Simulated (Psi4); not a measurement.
# PBE/6-311++G(3df,3pd) (sweep point 9) run of MgCl2 (SMILES [Cl][Mg][Cl])

Aim: the vertical ionisation energy of MgCl2 at PBE/6-311++G(3df,3pd) (sweep point 9), from 2 runs. The job is set up through a Python script.

The results are computed with Psi4 1.11.

8 further runs of the same task are left out: 6 that didn't finish, 2 set aside as unsound or not needed.

## 1. The system as given

The species is MgCl2 (3 atoms), meant as a singlet with charge 0. SMILES: `[Cl][Mg][Cl]`. Geometry: a GFN2-xTB relaxation, a rough one for these elements and not checked as a minimum.

Bond lengths: Mg1–Cl2 2.121 Å, Mg1–Cl3 2.119 Å. Angles: Cl2–Mg1–Cl3 178.9°.

## 2. A single-point energy at PBE/6-311++G(3df,3pd) (sweep point 9)

Contents of run.py:

```python
import psi4

psi4.set_memory(1600000000)
psi4.set_num_threads(1)
psi4.core.set_output_file('output.dat', False)

molecule = psi4.geometry("""
Mg    -0.012090    -0.006970    -0.000690
Cl    -0.010090    -0.016320     2.119970
Cl     0.022170     0.023290    -2.119290
symmetry c1
""")

psi4.set_options({
    'basis': '6-311++G(3df,3pd)',
    'puream': True,
    'scf_type': 'pk',
    'dft_radial_points': 99,
    'dft_spherical_points': 590,
})

E = psi4.energy("PBE")
print('E =', round(E, 9))
```

On the command line:

```bash
$ python run.py
```

output.dat, cut to the lines that bear on the results:

```text
[...]
  Running in c1 symmetry.
[...]
  Nuclear repulsion =  137.919675666028382
[...]
  Multiplicity = 1
[...]
  Nalpha       = 23
  Nbeta        = 23
[...]
    Number of basis functions: 141
[...]
   @RKS iter   1: -1119.98291149272927   -2.47308e-01   4.94983e-03 ADIIS/DIIS
[...]
   @RKS iter   8: -1120.16059724012348   -1.07821e-09   1.53970e-07 DIIS
[...]
    Orbital Energies [Eh]
    ---------------------
    Doubly Occupied:
       1A   -100.665220     2A   -100.665137     3A    -46.251896
       4A     -9.159992     5A     -9.159883     6A     -6.980745
       7A     -6.980645     8A     -6.978241     9A     -6.978240
      10A     -6.978133    11A     -6.978133    12A     -2.977479
      13A     -1.771440    14A     -1.771440    15A     -1.765864
      16A     -0.723408    17A     -0.719212    18A     -0.338316
      19A     -0.312400    20A     -0.288255    21A     -0.288254
      22A     -0.283541    23A     -0.283539
[...]
  @RKS Final Energy: -1120.16059724012348
   => Energetics <=
    Nuclear Repulsion Energy =            137.9196756660283825
    One-Electron Energy =               -1826.2004514545615166
    Two-Electron Energy =                 640.6932118808188079
    DFT Exchange-Correlation Energy =     -72.5730333324090537
    Empirical Dispersion Energy =           0.0000000000000000
    VV10 Nonlocal Energy =                  0.0000000000000000
    Total Energy =                      -1120.1605972401234794
[...]
 Multipole Moments:
 ------------------------------------------------------------------------------------
     Multipole            Electronic (a.u.)      Nuclear  (a.u.)        Total (a.u.)
 ------------------------------------------------------------------------------------
 L = 1.  Multiply by 2.5417464519 to convert [e a0] to [Debye]
 Dipole X            :          0.0281360            0.0100054            0.0381413
 Dipole Y            :         -0.0023849           -0.0004924           -0.0028773
 Dipole Z            :         -0.0000000           -0.0000000           -0.0000000
 Magnitude           :                                                    0.0382497
[...]
```

The script printed:

```text
E = -1120.16059724
```

It took 23 s on 1 thread of Intel Xeon Platinum 8259CL at 2.50GHz (Skylake/Cascade Lake), shared host; peak memory 1.1 GiB.

## 3. The doublet cation

Contents of calc.py:

```python
import psi4

psi4.set_memory(1600000000)
psi4.set_num_threads(1)
psi4.core.set_output_file('psi4.out', False)

mol = psi4.geometry("""
1 2
Mg    -0.012090    -0.006970    -0.000690
Cl    -0.010090    -0.016320     2.119970
Cl     0.022170     0.023290    -2.119290
symmetry c1
""")

options = {'basis': '6-311++G(3df,3pd)', 'reference': 'uks', 'puream': True, 'scf_type': 'pk', 'dft_radial_points': 99, 'dft_spherical_points': 590, 'maxiter': 150}
psi4.set_options(options)

E, wfn = psi4.energy("PBE", return_wfn=True)
print('E =', round(E, 9))
for k, v in sorted(psi4.core.scalar_variables().items()):
    print(f'{k:45s} {v:18.10f}')
```

On the command line:

```bash
$ python calc.py
```

psi4.out, cut to the lines that bear on the results:

```text
[...]
  Running in c1 symmetry.
[...]
  Nuclear repulsion =  137.919675666028382
[...]
  Multiplicity = 2
[...]
  Nalpha       = 23
  Nbeta        = 22
[...]
    Number of basis functions: 141
[...]
   @UKS iter   1: -1119.68915392132931    4.64496e-02   3.87837e-03 ADIIS/DIIS
[...]
   @UKS iter  73: -1119.76460658443420   -1.52697e-08   5.98375e-07 DIIS
[...]
   @S^2 Observed:                7.522351050E-01
[...]
    Orbital Energies [Eh]
    ---------------------
    Alpha Occupied:
       1A   -100.929153     2A   -100.928988     3A    -46.484483
       4A     -9.421999     5A     -9.421857     6A     -7.248268
       7A     -7.248107     8A     -7.240138     9A     -7.239999
      10A     -7.237072    11A     -7.236939    12A     -3.209112
      13A     -2.002851    14A     -2.002196    15A     -1.998386
      16A     -0.978585    17A     -0.974741    18A     -0.574499
      19A     -0.551226    20A     -0.548576    21A     -0.545688
      22A     -0.522433    23A     -0.518965
    Alpha Virtual:
      24A     -0.283962    25A     -0.223517    26A     -0.216628
[...]
  @UKS Final Energy: -1119.76460658443420
   => Energetics <=
    Nuclear Repulsion Energy =            137.9196756660283825
    One-Electron Energy =               -1814.7615144189317107
    Two-Electron Energy =                 629.3523903627512937
    DFT Exchange-Correlation Energy =     -72.2751581942820280
    Empirical Dispersion Energy =           0.0000000000000000
    VV10 Nonlocal Energy =                  0.0000000000000000
    Total Energy =                      -1119.7646065844342047
[...]
 Multipole Moments:
 ------------------------------------------------------------------------------------
     Multipole            Electronic (a.u.)      Nuclear  (a.u.)        Total (a.u.)
 ------------------------------------------------------------------------------------
 L = 1.  Multiply by 2.5417464519 to convert [e a0] to [Debye]
 Dipole X            :          0.0255631            0.0100054            0.0355685
 Dipole Y            :          0.0006177           -0.0004924            0.0001253
 Dipole Z            :         -0.0004308           -0.0000000           -0.0004308
 Magnitude           :                                                    0.0355713
[...]
```

On the terminal:

```text
E = -1119.764606584
CURRENT ENERGY                                  -1119.7646065844
CURRENT REFERENCE ENERGY                        -1119.7646065844
DD SOLVATION ENERGY                                 0.0000000000
DFT FUNCTIONAL TOTAL ENERGY                     -1119.7646065844
DFT TOTAL ENERGY                                -1119.7646065844
DFT VV10 ENERGY                                     0.0000000000
DFT XC ENERGY                                     -72.2751581943
GRID ELECTRONS ALPHA                               22.9999996547
GRID ELECTRONS BETA                                21.9999996994
GRID ELECTRONS TOTAL                               44.9999993542
NUCLEAR REPULSION ENERGY                          137.9196756660
ONE-ELECTRON ENERGY                             -1814.7615144189
PCM POLARIZATION ENERGY                             0.0000000000
PE ENERGY                                           0.0000000000
SCF ITERATION ENERGY                            -1119.7646065844
SCF ITERATIONS                                     73.0000000000
SCF TOTAL ENERGY                                -1119.7646065844
TWO-ELECTRON ENERGY                               629.3523903628
XC GRID RADIAL POINTS                              99.0000000000
XC GRID SPHERICAL POINTS                          590.0000000000
XC GRID TOTAL POINTS                           171387.0000000000
```

Wall time 2.1 min (1 thread of Intel Xeon Platinum 8259CL at 2.50GHz (Skylake/Cascade Lake), shared host); peak memory 1.1 GiB.

## 4. What came out

Level: PBE/6-311++G(3df,3pd) (sweep point 9).

| quantity | value |
| --- | --- |
| singlet MgCl2: total energy | -1120.16060 Eh |
| singlet MgCl2: dipole moment | 0.10 D |
| singlet MgCl2: HOMO energy | -7.72 eV |
| singlet MgCl2: LUMO energy | -2.35 eV |
| singlet MgCl2: HOMO–LUMO gap | 5.36 eV |
| doublet cation: total energy | -1119.76461 Eh |
| doublet cation: HOMO energy (highest over α and β) | -13.93 eV |
| doublet cation: LUMO energy (lowest over α and β) | -13.87 eV |
| doublet cation: ⟨S²⟩ | 0.752 |
| vertical ionisation energy (to the doublet cation) | 10.775 eV |

**Reading.** The vertical ionisation energy comes to 10.78 eV (248 kcal/mol). −ε(HOMO) before ionisation, 7.72 eV, is 3.06 eV below this ionisation energy.
